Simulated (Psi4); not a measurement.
# OMP2/cc-pVTZ (density fitting for correlation) run of OF2 (oxygen difluoride), part 2 of 2

Psi4 1.11. The steps go on from the part before.

**3. The triplet, same level**

File f2o.xyz:

```xyz
3
F2O
F      0.953290    -0.339960     0.488270
O      0.000520     0.563910     0.062040
F     -0.953810    -0.223960    -0.550310
```

File f2o_ase.py:

```python
import numpy as np
from ase.calculators.psi4 import Psi4
from ase.io import read

a = read('f2o.xyz')
calc = Psi4(atoms=a, method='omp2', basis='cc-pVTZ', memory='2200MB', num_threads=1, charge=0, multiplicity=3, label='f2o', reference='uhf')
calc.psi4.set_options({'puream': True, 'e_convergence': 1e-09, 'd_convergence': 1e-08, 'scf_type': 'pk', 'num_frozen_docc': 3, 'maxiter': 100})
a.calc = calc

print(f'energy: {a.get_potential_energy():.6f} eV')
```

On the command line:

```console
$ python f2o_ase.py
```

f2o.dat:

```text
=> Loading Basis Set <=

    Name: CC-PVTZ
    Role: ORBITAL
    Keyword: BASIS

         ---------------------------------------------------------
                                   SCF
                              UHF Reference
                        1 Threads,   2098 MiB Core
         ---------------------------------------------------------

  ==> Geometry <==

    Molecular point group: c1
    Full point group: C1

    Geometry (in Angstrom), charge = 0, multiplicity = 3:

       Center              X                  Y                   Z               Mass
    ------------   -----------------  -----------------  -----------------  -----------------
         F            0.953318926917    -0.308586908371     0.491721203739    18.998403162730
         O            0.000548926917     0.595283091629     0.065491203739    15.994914619570
         F           -0.953781073083    -0.192586908371    -0.546858796261    18.998403162730

  Running in c1 symmetry.

  Rotational constants: A =      2.06805  B =      0.37526  C =      0.31762 [cm^-1]
  Rotational constants: A =  61998.71924  B =  11249.89320  C =   9522.07758 [MHz]
  Nuclear repulsion =   74.899326329014286

  Charge       = 0
  Multiplicity = 3
  Electrons    = 26
  Nalpha       = 14
  Nbeta        = 12

  ==> Algorithm <==

  SCF Algorithm Type is PK.
  DIIS enabled.
  MOM disabled.
  Fractional occupation disabled.
  Guess Type is SAD.
  Energy threshold   = 1.00e-09
  Density threshold  = 1.00e-08
  Integral threshold = 1.00e-12

  ==> Primary Basis <==

  Basis Set: CC-PVTZ
    Blend: CC-PVTZ
    Number of shells: 30
    Number of basis functions: 90
    Number of Cartesian functions: 105
    Spherical Harmonics?: true
    Max angular momentum: 3

  ==> Integral Setup <==

  Using in-core PK algorithm.
   Calculation information:
      Number of atoms:                   3
      Number of AO shells:              30
      Number of primitives:             78
      Number of atomic orbitals:       105
      Number of basis functions:        90

      Integral cutoff                 1.00e-12
      Number of threads:                 1

  Performing in-core PK
  Using 16773120 doubles for integral storage.
  We computed 107657 shell quartets total.
  Whereas there are 108345 unique shell quartets.

  ==> DiskJK: Disk-Based J/K Matrices <==

    J tasked:                  Yes
    K tasked:                  Yes
    wK tasked:                  No
    Memory [MiB]:             1573
    Schwarz Cutoff:          1E-12

  Minimum eigenvalue in the overlap matrix is 7.8656116729E-03.
  Reciprocal condition number of the overlap matrix is 2.0838209039E-03.
    Using symmetric orthogonalization.

  ==> Pre-Iterations <==

  SCF Guess: Superposition of Atomic Densities via on-the-fly atomic UHF (no occupation information).

   -------------------------
    Irrep   Nso     Nmo
   -------------------------
     A         90      90
   -------------------------
    Total      90      90
   -------------------------

  ==> Iterations <==

                        Total Energy        Delta E     RMS |[F,P]|

   @UHF iter SAD:  -272.75724684303430   -2.72757e+02   0.00000e+00
   @UHF iter   1:  -273.33136822977326   -5.74121e-01   5.42232e-03 ADIIS/DIIS
   @UHF iter   2:  -273.38425498050572   -5.28868e-02   3.95995e-03 ADIIS/DIIS
   @UHF iter   3:  -273.42509782614911   -4.08428e-02   1.09563e-03 ADIIS/DIIS
   @UHF iter   4:  -273.43257523890247   -7.47741e-03   4.68688e-04 ADIIS/DIIS
   @UHF iter   5:  -273.43559915751564   -3.02392e-03   3.16828e-04 ADIIS/DIIS
   @UHF iter   6:  -273.43785709347463   -2.25794e-03   1.94323e-04 ADIIS/DIIS
   @UHF iter   7:  -273.43887898135290   -1.02189e-03   8.70533e-05 DIIS
   @UHF iter   8:  -273.43904222601907   -1.63245e-04   3.86182e-05 DIIS
   @UHF iter   9:  -273.43907805942001   -3.58334e-05   1.60139e-05 DIIS
   @UHF iter  10:  -273.43908258578881   -4.52637e-06   4.03690e-06 DIIS
   @UHF iter  11:  -273.43908275086193   -1.65073e-07   1.25115e-06 DIIS
   @UHF iter  12:  -273.43908276687637   -1.60144e-08   7.60154e-07 DIIS
   @UHF iter  13:  -273.43908277147239   -4.59602e-09   4.27270e-07 DIIS
   @UHF iter  14:  -273.43908277445712   -2.98473e-09   1.91725e-07 DIIS
   @UHF iter  15:  -273.43908277533001   -8.72888e-10   9.92634e-08 DIIS
   @UHF iter  16:  -273.43908277557864   -2.48633e-10   9.25884e-08 DIIS
   @UHF iter  17:  -273.43908277574292   -1.64277e-10   9.30575e-08 DIIS
   @UHF iter  18:  -273.43908277550406    2.38856e-10   9.22655e-08 DIIS
   @UHF iter  19:  -273.43908277247255    3.03152e-09   8.23795e-08 DIIS
   @UHF iter  20:  -273.43908276868103    3.79151e-09   6.78857e-08 DIIS
   @UHF iter  21:  -273.43908276506750    3.61354e-09   4.73840e-08 DIIS
   @UHF iter  22:  -273.43908276365534    1.41216e-09   2.63687e-08 DIIS
   @UHF iter  23:  -273.43908276338914    2.66198e-10   1.06261e-08 DIIS
   @UHF iter  24:  -273.43908276338800    1.13687e-12   6.07543e-09 DIIS
  Energy and wave function converged.

  ==> Post-Iterations <==

   @Spin Contamination Metric:   9.987989818E-02
   @S^2 Expected:                2.000000000E+00
   @S^2 Observed:                2.099879898E+00
   @S   Expected:                1.000000000E+00
   @S   Observed:                1.000000000E+00

    Orbital Energies [Eh]
    ---------------------

    Alpha Occupied:

       1A    -26.359070     2A    -26.358870     3A    -20.871496
       4A     -1.819366     5A     -1.662710     6A     -1.374359
       7A     -0.910053     8A     -0.904231     9A     -0.865299
      10A     -0.715212    11A     -0.685417    12A     -0.683343
      13A     -0.648760    14A     -0.440702

    Alpha Virtual:

[... 22 lines left out ...]
    Final Occupation by Irrep:
[... 6 lines left out ...]
  @UHF Final Energy:  -273.43908276338800
[... 3 lines left out ...]
    Nuclear Repulsion Energy =             74.8993263290142863
    One-Electron Energy =                -530.3722296881121565
    Two-Electron Energy =                 182.0338205957098410
    Total Energy =                       -273.4390827633880008
[... 23 lines left out ...]
 Dipole X            :         -0.0004840            0.0004386           -0.0000454
 Dipole Y            :          0.0329254            0.4756448            0.5085702
 Dipole Z            :          0.0033388            0.0523290            0.0556678
[... 47 lines left out ...]
  DIE_IF_NOT_CONVERGED          => (empty)
[... 9 lines left out ...]
  E_CONVERGENCE                 => 1e-09           !
[... 16 lines left out ...]
  LS_THC_WEIGHTS_TOLERANCE      => (empty)
[... 1 line left out ...]
  MAX_MOGRAD_CONVERGENCE        => (empty)
[... 1 line left out ...]
  MBIS_D_CONVERGENCE            => (empty)
[... 30 lines left out ...]
  PCG_CONVERGENCE               => (empty)
[... 15 lines left out ...]
  READ_SCF_3INDEX               => (empty)
  REGULARIZATION                => (empty)
  REG_PARAM                     => (empty)
  RELATIVISTIC                  => (empty)
  REMP_A                        => (empty)
  RESTRICTED_DOCC               => (empty)
  RESTRICTED_UOCC               => (empty)
  RMS_MOGRAD_CONVERGENCE        => (empty)
  R_CONVERGENCE                 => (empty)
  SCF_TYPE                      => PK              !
  SCREENING                     => (empty)
  SCS_TYPE                      => (empty)
  SOCC                          => (empty)
  SOS_TYPE                      => (empty)
  TRIPLES_IABC_TYPE             => (empty)
  WFN                           => (empty)
  WFN_TYPE                      => DF-OMP2         !
  WRITER_FILE_LABEL             => (empty)
  ZORA_BASIS_TOLERANCE          => (empty)
  ZORA_NR_DEBUG                 => (empty)
  ZORA_PRUNING_SCHEME           => (empty)
  ZORA_RADIAL_POINTS            => (empty)
  ZORA_SPHERICAL_POINTS         => (empty)

	Warning: cc_lambda option is changed to TRUE
	For this residual convergence, default PCG convergence is:     1.00e-07
	For this energy convergence, default RMS orbital gradient is:     3.16e-07
	For this energy convergence, default MAX orbital gradient is:     2.00e-06

 ==============================================================================
 ==============================================================================
 ==============================================================================

                      DF-OMP2 (DF-OO-MP2)

 ==============================================================================
 ==============================================================================
 ==============================================================================

	MO Hessian type is changed to 'APPROX_DIAG'
	MO spaces...

	 FC   AOCC   BOCC  AVIR   BVIR   FV
	------------------------------------------
	  3    11     9    76     78     0
	Number of basis functions in the DF-HF basis: 237
	Number of basis functions in the DF-CC basis: 243

	Minimum required memory for amplitudes:     16.00 MB

	Computing DF-MP2 energy using SCF MOs (Canonical DF-MP2)...
	=======================================================================
	Nuclear Repulsion Energy (a.u.)    :    74.89932632901429
	DF-HF Energy (a.u.)                :  -273.43908276338800
	REF Energy (a.u.)                  :  -273.43908276338800
	Alpha-Alpha Contribution (a.u.)    :    -0.10085043893575
	Alpha-Beta Contribution (a.u.)     :    -0.51944424543484
	Beta-Beta Contribution (a.u.)      :    -0.09120555564891
	Scaled_SS Correlation Energy (a.u.):    -0.06401866486155
	Scaled_OS Correlation Energy (a.u.):    -0.62333309452181
	DF-SCS-MP2 Total Energy (a.u.)     :  -274.12643452277138
	DF-SOS-MP2 Total Energy (a.u.)     :  -274.11436028245328
	DF-SCS(N)-MP2 Total Energy (a.u.)  :  -273.77710131385697
	DF-MP2 Correlation Energy (a.u.)   :    -0.71150024001949
	DF-MP2 Total Energy (a.u.)         :  -274.15058300340746
	=======================================================================

	Number of alpha independent-pairs:1097
	Number of beta independent-pairs :963

 ==============================================================================
 ================ Performing DF-OMP2 iterations... ============================
 ==============================================================================
	            Minimizing DF-MP2-L Functional
	            ------------------------------
 Iter       E_total           DE           RMS MO Grad      MAX MO Grad      RMS T2
 ----    ---------------    ----------     -----------      -----------     ----------
	successfully fired up coupled DIIS...
   1     -274.1735626342     -2.29e-02       5.10e-03         9.58e-02        4.28e-05
   2     -274.1842851715     -1.07e-02       4.03e-03         8.14e-02        3.11e-05
   3     -274.1981625058     -1.39e-02       2.78e-03         4.42e-02        5.68e-05
[... 28 lines of this table left out ...]
  32     -274.2065069712     -2.33e-12       2.91e-08         5.97e-07        1.08e-09

 ==============================================================================
 ======================== DF-OMP2 ITERATIONS ARE CONVERGED ====================
 ==============================================================================

	Computing MP2 energy using optimized MOs...
	=======================================================================
	Nuclear Repulsion Energy (a.u.)    :    74.89932632901429
	DF-HF Energy (a.u.)                :  -273.43908276338800
	REF Energy (a.u.)                  :  -273.37730055490459
	Alpha-Alpha Contribution (a.u.)    :    -0.11109466223626
	Alpha-Beta Contribution (a.u.)     :    -0.59556162319657
	Beta-Beta Contribution (a.u.)      :    -0.12255013220523
	Scaled_SS Correlation Energy (a.u.):    -0.07788159814717
	Scaled_OS Correlation Energy (a.u.):    -0.71467394783589
	DF-SCS-MP2 Total Energy (a.u.)     :  -274.16985610088761
	DF-SOS-MP2 Total Energy (a.u.)     :  -274.09197450274047
	DF-SCS(N)-MP2 Total Energy (a.u.)  :  -273.78851539312160
	DF-MP2 Correlation Energy (a.u.)   :    -0.76742420915468
	DF-MP2 Total Energy (a.u.)         :  -274.20650697254268
	=======================================================================

	=======================================================================
	================ DF-OMP2 FINAL RESULTS ================================
	=======================================================================
	Nuclear Repulsion Energy (a.u.)    :    74.89932632901429
	DF-HF Energy (a.u.)                :  -273.43908276338800
	REF Energy (a.u.)                  :  -273.37730055490459
	DF-SCS-OMP2 Total Energy (a.u.)    :  -274.16985610088761
	DF-SOS-OMP2 Total Energy (a.u.)    :  -274.09197450274047
	DF-SCS(N)-OMP2 Total Energy (a.u.) :  -273.78851539312160
	DF-OMP2 Correlation Energy (a.u.)  :    -0.76742420776708
	Edfomp2 - Eref (a.u.)              :    -0.82920641625049
	DF-OMP2 Total Energy (a.u.)        :  -274.20650697115508
	=======================================================================

	total time  =        269 seconds =       4.48 minutes
```

On the terminal:

```text
energy: -7461.539112 eV
```

It took 4.7 min on 1 thread of Intel Xeon at 2.50GHz (Skylake/Cascade Lake), shared host; peak memory 0.36 GiB.

**4. Summary of results**

This closing draws on all 2 parts.

Level: OMP2/cc-pVTZ (density fitting for correlation), 3 core orbitals frozen.

```
                                                           quantity          value
                                              singlet: total energy  -274.33290 Eh
                       singlet: HOMO energy (Hartree–Fock orbitals)      -15.55 eV
                       singlet: LUMO energy (Hartree–Fock orbitals)        4.17 eV
                     singlet: HOMO–LUMO gap (Hartree–Fock orbitals)       19.71 eV
               singlet: correlation energy (3 core orbitals frozen)     -770.7 mEh
                                              triplet: total energy  -274.20651 Eh
triplet: HOMO energy (Hartree–Fock orbitals) (highest over α and β)      -11.99 eV
 triplet: LUMO energy (Hartree–Fock orbitals) (lowest over α and β)        0.95 eV
               triplet: correlation energy (3 core orbitals frozen)     -767.4 mEh
                         triplet: ⟨S²⟩ of the reference determinant          2.100
                   vertical energy of the triplet above the singlet       3.439 eV
```

**Reading.** At this shape the triplet lies 3.44 eV (79 kcal/mol) above the singlet.
